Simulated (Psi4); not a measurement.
**BH3 (borane): PBE0/def2-SVP (Cholesky decomposition, cholesky tolerance 0.001, sweep point 6)**

What is the vertical singlet–triplet gap of BH3 (borane) at PBE0/def2-SVP (Cholesky decomposition, cholesky tolerance 0.001, sweep point 6)? 

The results are computed with Psi4 1.11.

2 further runs of the same task are left out: 2 set aside as unsound or not needed.

### 1 The structure to begin with

BH3 has 4 atoms, charge 0, and is taken as a singlet. As SMILES, `B`. The shape is that of a PBE0-D4/def2-TZVP optimisation.

Bond lengths: B1–H2 1.193 Å, B1–H3 1.193 Å, B1–H4 1.193 Å. Angles: H2–B1–H3 120.0°, H2–B1–H4 120.0°, H3–B1–H4 120.0°.

### 2 The energy at PBE0/def2-SVP (Cholesky decomposition, cholesky tolerance 0.001, sweep point 6)

Input file input.inp:

```
memory 1600 MB

molecule geom {
  0 1
  B      0.013900    -0.015100    -0.005100
  H      0.982200     0.381700     0.568800
  H     -0.276200    -1.171800     0.043000
  H     -0.664400     0.744900    -0.626900
  units angstrom
  symmetry c1
}

set reference rks
set puream true
set scf_type cd
set dft_radial_points 99
set dft_spherical_points 590
set cholesky_tolerance 0.001

energy("pbe0/def2-SVP")
```

The run is started by

```
psi4 -n 1 input.inp input.out
```

input.out:

```text
[...]
  Running in c1 symmetry.
[...]
  Nuclear repulsion =    7.418838234776623
[...]
  Multiplicity = 1
[...]
  Nalpha       = 4
  Nbeta        = 4
[...]
    Number of basis functions: 29
[...]
   @RKS iter   1:   -26.50683395766406   -4.84120e-01   6.00292e-03 ADIIS/DIIS
[...]
   @RKS iter   5:   -26.53542648419143   -2.06262e-08   2.77408e-07 DIIS
[...]
    Orbital Energies [Eh]
    ---------------------
    Doubly Occupied:
       1A     -6.813281     2A     -0.525917     3A     -0.363270
       4A     -0.363265
[...]
  @RKS Final Energy:   -26.53542648419143
   => Energetics <=
    Nuclear Repulsion Energy =              7.4188382347766231
    One-Electron Energy =                 -49.0205067265170769
    Two-Electron Energy =                  18.9154062588688063
    DFT Exchange-Correlation Energy =      -3.8491642513197832
    Empirical Dispersion Energy =           0.0000000000000000
    VV10 Nonlocal Energy =                  0.0000000000000000
    Total Energy =                        -26.5354264841914329
[...]
 Multipole Moments:
 ------------------------------------------------------------------------------------
     Multipole            Electronic (a.u.)      Nuclear  (a.u.)        Total (a.u.)
 ------------------------------------------------------------------------------------
 L = 1.  Multiply by 2.5417464519 to convert [e a0] to [Debye]
 Dipole X            :          0.0001701           -0.0000804            0.0000897
 Dipole Y            :         -0.0002873            0.0000804           -0.0002069
 Dipole Z            :         -0.0001416            0.0001608            0.0000191
 Magnitude           :                                                    0.0002263
[...]
```

Run time: 2.6 s. Hardware: 1 thread of AMD EPYC 9R45 (Zen 5), shared host; peak memory 0.41 GiB.

### 3 The triplet at the same level

Input file bh3.in:

```
memory 1600 mb

molecule system {
  0 3
  B      0.013900    -0.015100    -0.005100
  H      0.982200     0.381700     0.568800
  H     -0.276200    -1.171800     0.043000
  H     -0.664400     0.744900    -0.626900
  symmetry c1
}

set {
  basis                def2-SVP
  reference            uks
  puream               true
  scf_type             cd
  dft_radial_points    99
  dft_spherical_points 590
  cholesky_tolerance   0.001
  maxiter              150
}

energy("pbe0")
```

The run is started by

```
psi4 -i bh3.in -o bh3.out -n 1
```

bh3.out:

```text
[...]
  Running in c1 symmetry.
[...]
  Nuclear repulsion =    7.418838234776623
[...]
  Multiplicity = 3
[...]
  Nalpha       = 5
  Nbeta        = 3
[...]
    Number of basis functions: 29
[...]
   @UKS iter   1:   -26.30288481617145   -2.80171e-01   7.88779e-03 DIIS/ADIIS
[...]
   @UKS iter  11:   -26.34892714425139   -5.08196e-08   2.59471e-07 DIIS
[...]
   @S^2 Observed:                2.004472190E+00
[...]
    Orbital Energies [Eh]
    ---------------------
    Alpha Occupied:
       1A     -6.803405     2A     -0.595622     3A     -0.446691
       4A     -0.386480     5A     -0.188993
    Alpha Virtual:
       6A      0.115041     7A      0.129795     8A      0.146620
       9A      0.181665    10A      0.239565    11A      0.263293
      12A      0.310434    13A      0.596806    14A      0.651809
      15A      0.658783    16A      0.863702    17A      0.910315
      18A      1.248287    19A      1.256958    20A      1.295416
      21A      1.385798    22A      1.595143    23A      1.795794
      24A      1.839263    25A      2.023503    26A      2.040921
[...]
  @UKS Final Energy:   -26.34892714425139
   => Energetics <=
    Nuclear Repulsion Energy =              7.4188382347766231
    One-Electron Energy =                 -48.7479859025242064
    Two-Electron Energy =                  18.7888903362425594
    DFT Exchange-Correlation Energy =      -3.8086698127463672
    Empirical Dispersion Energy =           0.0000000000000000
    VV10 Nonlocal Energy =                  0.0000000000000000
    Total Energy =                        -26.3489271442513910
[...]
 Multipole Moments:
 ------------------------------------------------------------------------------------
     Multipole            Electronic (a.u.)      Nuclear  (a.u.)        Total (a.u.)
 ------------------------------------------------------------------------------------
 L = 1.  Multiply by 2.5417464519 to convert [e a0] to [Debye]
 Dipole X            :          0.2806169           -0.0000804            0.2805365
 Dipole Y            :          0.1153091            0.0000804            0.1153895
 Dipole Z            :          0.1662631            0.0001608            0.1664239
 Magnitude           :                                                    0.3459948
[...]
```

Wall time 5.1 s (1 thread of AMD EPYC 9R45 (Zen 5), shared host); peak memory 0.41 GiB.

### 4 Outcome

At PBE0/def2-SVP (Cholesky decomposition, cholesky tolerance 0.001, sweep point 6):

| quantity | value |
| --- | --- |
| singlet: total energy | -26.53543 Eh |
| singlet: dipole moment | 0.00 D |
| singlet: HOMO energy | -9.88 eV |
| singlet: LUMO energy | -1.88 eV |
| singlet: HOMO–LUMO gap | 8.00 eV |
| triplet: total energy | -26.34893 Eh |
| triplet: dipole moment | 0.88 D |
| triplet: HOMO energy (highest over α and β) | -5.14 eV |
| triplet: ⟨S²⟩ | 2.004 |
| vertical energy of the triplet above the singlet | 5.075 eV |

What this shows: At this shape the triplet lies 5.07 eV (117 kcal/mol) above the singlet.
